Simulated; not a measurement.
## Structure optimisation: protactinium, body-centred tetragonal

Level of theory: DFT, r2SCAN, plane waves (500 eV) with PAW, scalar-relativistic. (PAW data from PBE, frozen cores regenerated.)

k-point mesh 13×13×11, Fermi-Dirac smearing 0.1 eV, no spin polarisation. The volume is held at 95.0 % of the element's usual volume; shape and atoms relax.

Starting structure:

```
Pa
1.0
    -1.92919    1.92919    1.59152
     1.92919   -1.92919    1.59152
     1.92919    1.92919   -1.59152
Pa
1
Direct
  0.00000 0.00000 0.00000
```

Problem. What cell and pressure does it end with?

Solution. C2/m (spin ignored) with a = 3.881 Å, c = 3.147 Å (c/a = 0.811), at 3.5 GPa.

Problem. How much energy does the relaxation gain?

Solution. 3.2 meV per atom.

Path of the relaxation (the plane waves are chosen anew near the end, which can shift the energy a little):

```csv
step,E − E(final) (meV/atom),V (Å³/atom),P (GPa),max force (eV/Å)
0,3.18,23.693,3.52,0.000
1,0.00,23.693,3.55,0.000
2,0.00,23.693,3.55,0.000
3,0.00,23.693,3.55,0.000
```

The k-point mesh keeps fewer symmetry operations than the starting structure has, so the cell can leave it.

The r2SCAN relaxation behind this took 24 s on 4 threads (processor not recorded). The program was a development build.
